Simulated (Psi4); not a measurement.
# CH3O (hydroxymethyl radical) at UB3LYP/6-31G(d) (spherical functions)

Aim: the vertical ionisation energy of CH3O (hydroxymethyl radical) at UB3LYP/6-31G* (spherical functions), from 2 runs. 

The calculation is run with Psi4 1.11.

**1. Starting point**

CH3O has 5 atoms, charge 0, and is taken as a doublet. SMILES: `[CH2]O`. The coordinates come from a PBE0-D4/def2-TZVP relaxation. This is one conformer, not always the lowest.

Bond lengths: C1–O2 1.357 Å, C1–H3 1.080 Å, C1–H4 1.084 Å, O2–H5 0.960 Å. Angles: C1–O2–H5 109.6°, O2–C1–H3 113.9°, O2–C1–H4 119.2°, H3–C1–H4 121.2°.

**2. Energy and forces at UB3LYP/6-31G(d) (spherical functions)**

The input, run_ase.py:

```python
import numpy as np
from ase.calculators.psi4 import Psi4
from ase import Atoms

mol = Atoms(['C', 'O', 'H', 'H', 'H'], positions=[
    [-0.327200, -0.313600, 0.020200],
    [0.269400, 0.900700, 0.120200],
    [-1.375200, -0.266500, -0.236200],
    [0.274300, -1.179600, -0.230000],
    [1.208500, 0.785300, 0.284400],
])
calc = Psi4(atoms=mol, method='b3lyp', basis='6-31G*', memory='1600MB', num_threads=1, charge=0, multiplicity=2, label='calc', reference='uks')
calc.psi4.set_options({'puream': True, 'e_convergence': 1e-09, 'd_convergence': 1e-08, 'scf_type': 'pk', 'dft_radial_points': 99, 'dft_spherical_points': 590, 'maxiter': 100})
mol.calc = calc

forces = mol.get_forces()
print(f'energy: {mol.get_potential_energy():.6f} eV')
print('forces / eV A^-1')
print(np.round(forces, 5))
```

Command:

```bash
$ python run_ase.py
```

calc.dat, cut to the lines that bear on the results:

```text
[...]
  Running in c1 symmetry.
[...]
  Nuclear repulsion =   35.444448525941397
[...]
  Multiplicity = 2
[...]
  Nalpha       = 9
  Nbeta        = 8
[...]
    Number of basis functions: 34
[...]
   @UKS iter   1:  -114.92931621400250   -2.80094e-01   1.50264e-02 DIIS/ADIIS
[...]
   @UKS iter  12:  -115.04950794314789   -2.84217e-14   1.93004e-09 DIIS
[...]
   @S^2 Observed:                7.531240113E-01
[...]
    Orbital Energies [Eh]
    ---------------------
    Alpha Occupied:
       1A    -19.170928     2A    -10.212760     3A     -1.055845
       4A     -0.668123     5A     -0.526647     6A     -0.446495
       7A     -0.392771     8A     -0.349507     9A     -0.162771
    Alpha Virtual:
      10A      0.069288    11A      0.134588    12A      0.189312
      13A      0.241919    14A      0.536758    15A      0.553865
      16A      0.631699    17A      0.686429    18A      0.787856
      19A      0.881265    20A      0.924670    21A      0.933543
      22A      1.018315    23A      1.157045    24A      1.462180
      25A      1.501597    26A      1.586825    27A      1.737953
[...]
  @UKS Final Energy:  -115.04950794314789
   => Energetics <=
    Nuclear Repulsion Energy =             35.4444485259413966
    One-Electron Energy =                -226.5173824604364654
    Two-Electron Energy =                  88.2582705892544936
    DFT Exchange-Correlation Energy =     -12.2348445979073137
    Empirical Dispersion Energy =           0.0000000000000000
    VV10 Nonlocal Energy =                  0.0000000000000000
    Total Energy =                       -115.0495079431478871
[...]
 Multipole Moments:
 ------------------------------------------------------------------------------------
     Multipole            Electronic (a.u.)      Nuclear  (a.u.)        Total (a.u.)
 ------------------------------------------------------------------------------------
 L = 1.  Multiply by 2.5417464519 to convert [e a0] to [Debye]
 Dipole X            :          0.4778201            0.0575651            0.5353852
 Dipole Y            :          1.2285803           -1.5213435           -0.2927633
 Dipole Z            :          0.2934659           -0.3498463           -0.0563803
 Magnitude           :                                                    0.6128021
[...]
  -Total Gradient:
     Atom            X                  Y                   Z
    ------   -----------------  -----------------  -----------------
       1        0.002784415163     0.007693461530    -0.002866293207
       2        0.004215367849    -0.010373636813     0.001646107436
       3        0.001389474187    -0.000398706832     0.001237226617
       4       -0.000602756644     0.001934950203     0.001605829670
       5       -0.007786905516     0.001143951762    -0.001623054892
[...]
```

Standard output:

```text
energy: -3130.656573 eV
forces / eV A^-1
[[-0.14318 -0.39561  0.14739]
 [-0.21676  0.53343 -0.08465]
 [-0.07145  0.0205  -0.06362]
 [ 0.03099 -0.0995  -0.08258]
 [ 0.40042 -0.05882  0.08346]]
```

Run time: 20 s. Hardware: 1 thread of AMD EPYC 7R43 (Zen 3), shared host; peak memory 0.51 GiB.

**3. The singlet cation: a single-point energy at B3LYP/6-31G(d) (spherical functions)**

The input, calc.in:

```
memory 1600 mb

molecule {
  1 1
  C     -0.327200    -0.313600     0.020200
  O      0.269400     0.900700     0.120200
  H     -1.375200    -0.266500    -0.236200
  H      0.274300    -1.179600    -0.230000
  H      1.208500     0.785300     0.284400
  symmetry c1
  no_reorient
  no_com
}

set basis 6-31G*
set puream true
set e_convergence 1e-09
set d_convergence 1e-08
set scf_type pk
set dft_radial_points 99
set dft_spherical_points 590

e_tot, wfn = energy('b3lyp', return_wfn=True)
```

Command:

```bash
$ psi4 -i calc.in -o calc.out -n 1
```

calc.out, cut to the lines that bear on the results:

```text
[...]
  Running in c1 symmetry.
[...]
  Nuclear repulsion =   35.444448525941397
[...]
  Multiplicity = 1
[...]
  Nalpha       = 8
  Nbeta        = 8
[...]
    Number of basis functions: 34
[...]
   @RKS iter   1:  -114.72186091195113   -7.26386e-02   9.45335e-03 DIIS/ADIIS
[...]
   @RKS iter  10:  -114.76087745159515   -2.55795e-13   2.75409e-09 DIIS
[...]
    Orbital Energies [Eh]
    ---------------------
    Doubly Occupied:
       1A    -19.549210     2A    -10.632258     3A     -1.409238
       4A     -1.010679     5A     -0.871720     6A     -0.794079
       7A     -0.721255     8A     -0.687392
[...]
  @RKS Final Energy:  -114.76087745159515
   => Energetics <=
    Nuclear Repulsion Energy =             35.4444485259413966
    One-Electron Energy =                -220.4932100045237178
    Two-Electron Energy =                  82.2028556743384087
    DFT Exchange-Correlation Energy =     -11.9149716473512299
    Empirical Dispersion Energy =           0.0000000000000000
    VV10 Nonlocal Energy =                  0.0000000000000000
    Total Energy =                       -114.7608774515951495
[...]
 Multipole Moments:
 ------------------------------------------------------------------------------------
     Multipole            Electronic (a.u.)      Nuclear  (a.u.)        Total (a.u.)
 ------------------------------------------------------------------------------------
 L = 1.  Multiply by 2.5417464519 to convert [e a0] to [Debye]
 Dipole X            :         -0.2844351            0.5661619            0.2817268
 Dipole Y            :         -9.2493329            8.8121709           -0.4371621
 Dipole Z            :         -1.6379793            1.7026432            0.0646639
 Magnitude           :                                                    0.5240822
[...]
```

Run time: 10 s. Hardware: 1 thread of AMD EPYC 7R43 (Zen 3), shared host; peak memory 0.49 GiB.

**4. Summary of results**

At UB3LYP/6-31G* (spherical functions):

```
                                          quantity          value
                        doublet CH3O: total energy  -115.04951 Eh
                       doublet CH3O: dipole moment         1.56 D
  doublet CH3O: HOMO energy (highest over α and β)       -4.43 eV
   doublet CH3O: LUMO energy (lowest over α and β)       -0.23 eV
                                doublet CH3O: ⟨S²⟩          0.753
            doublet CH3O: largest force on an atom     0.582 eV/Å
                      singlet cation: total energy  -114.76088 Eh
                       singlet cation: HOMO energy      -18.70 eV
                       singlet cation: LUMO energy      -11.20 eV
                     singlet cation: HOMO–LUMO gap        7.51 eV
vertical ionisation energy (to the singlet cation)       7.854 eV
```

In words: Removing an electron at fixed nuclei costs 7.85 eV (758 kJ/mol). The largest force (doublet CH3O) is 0.58 eV/Å: the shape isn't a stationary point for this species at this level. 
